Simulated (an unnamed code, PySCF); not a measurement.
Stretching the C1–N2 bond in CHN (SMILES C#N) (multiplicity 1 held, fragments rigid). Energies count from the point at 1.146 Å.
Geometry at that point (charge 0, multiplicity 1):
```xyz
3

C      0.0000     0.0000    -0.4969
N      0.0000     0.0000     0.6493
H      0.0000     0.0000    -1.5636
```

R- and RO- levels are restricted; in cc, def2 and unpolarised 6-31G sets they are followed outwards from rest. U- levels take the lowest unrestricted solution at each point, which mixes spins at long bonds. Active spaces are followed from a long bond inwards. Curves can end on different states.

Cores are frozen in the correlated methods. Rows in 3-21G carry no dispersion term and start afresh at each structure.

Run with the unnamed code with Gaussian orbitals; PySCF for 3-21G rows.

```json
[
 {"level": "R-HF/3-21G", "energy at R = 3.668 Å (kcal/mol)": "388.71"},
 {"level": "U-HF/cc-pVTZ", "energy at R = 3.668 Å (kcal/mol)": "137.35"},
 {"level": "R-PBE/cc-pVTZ", "energy at R = 3.668 Å (kcal/mol)": "332.35"},
 {"level": "R-r2SCAN/cc-pVTZ", "energy at R = 3.668 Å (kcal/mol)": "___"},
 {"level": "U-r2SCAN/cc-pVTZ", "energy at R = 3.668 Å (kcal/mol)": "232.41"},
 {"level": "U-MP2/cc-pVTZ", "energy at R = 3.668 Å (kcal/mol)": "___"},
 {"level": "SC-NEVPT2 on CASSCF(6,6)/cc-pVTZ", "energy at R = 3.668 Å (kcal/mol)": "232.57"},
 {"level": "FIC-NEVPT4(SD) on CASSCF(6,6)/cc-pVTZ", "energy at R = 3.668 Å (kcal/mol)": "233.75"},
 {"level": "FIC-MRCISD+Q on CASSCF(6,6)/cc-pVTZ", "energy at R = 3.668 Å (kcal/mol)": "234.91"}
]
```

Problem. Fill in the missing entries.

Solution. 
- R-r2SCAN/cc-pVTZ, energy at R = 3.668 Å (kcal/mol): 345.76
- U-MP2/cc-pVTZ, energy at R = 3.668 Å (kcal/mol): 243.79

Doubts at one or more of the structures used: a restricted determinant that unrestricted orbitals would lower (R-HF/3-21G, R-PBE/cc-pVTZ, R-r2SCAN/cc-pVTZ); a spin-contaminated determinant (U-HF/cc-pVTZ, U-r2SCAN/cc-pVTZ, U-MP2/cc-pVTZ).
